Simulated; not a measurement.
in.yaml

```yaml
crystal:
  periodic: [false, false, false]
  atoms:
    - {symbol: Ga, position_ang: [0.000000, 0.000000, 0.000000]}
    - {symbol: As, position_ang: [0.000000, 0.000000, 2.327300]}
basis:
  gaussian: {orbitals: aug-cc-pVDZ}
magnetization: {spin_polarized: false, initial_magnetization: 4}
hamiltonian: {xc: hf}
output: {forces: true, orbitals: {seedname: orbitals}}
```

```sh
$ dft run in.yaml --threads 1 --pin off --events-out ev --progress --plain --max-ram 2393MiB
```

Problem. Roughly how long does this take on 1 thread of Arm Neoverse V1, shared host, and how much host memory?

Solution. 3.9 s wall and 0.25 GiB.

```
842 factors; integrals over basis functions are off by at most 5.5e-4 eV
mean field evaluation 1: about -113125.4767 eV, gradient 6.2e0 eV
mean field evaluation 2: about -113125.4769 eV, gradient 6.2e0 eV
mean field evaluation 4: about -113126.4587 eV, gradient 1.3e0 eV
mean field evaluation 8: about -113126.5469 eV, gradient 6.4e-2 eV
mean field evaluation 16: about -113126.0647 eV, gradient 4.7e0 eV
mean field evaluation 32: about -113126.5464 eV, gradient 2.1e-5 eV
mean field -113126.54644181 eV, -4157.3239018094 hartree, gradient 2.1e-5 eV, S^2 6.000000; 0 other end points of the search recorded, 0 dependent functions left out
the calculation of the forces begins
reference -113126.54644181 eV, -4157.3239018094 hartree; 34, 30 occupied and 38, 42 virtual orbitals, 842 factors
Total energy: -113126.54644181 eV, -4157.3239018094 hartree
Atom 0 at     0.000000     0.000000     0.000000 Å, force    -0.000000     0.000000    -2.457380 eV/Å
Atom 1 at     0.000000     0.000000     2.327300 Å, force     0.000000    -0.000000     2.457380 eV/Å
Dipole moment:    -0.000000    -0.000000     0.063897 e Å
```

Forces (eV/Å):
```
Ga   0.000  0.000 -2.457
As   0.000  0.000  2.457
```
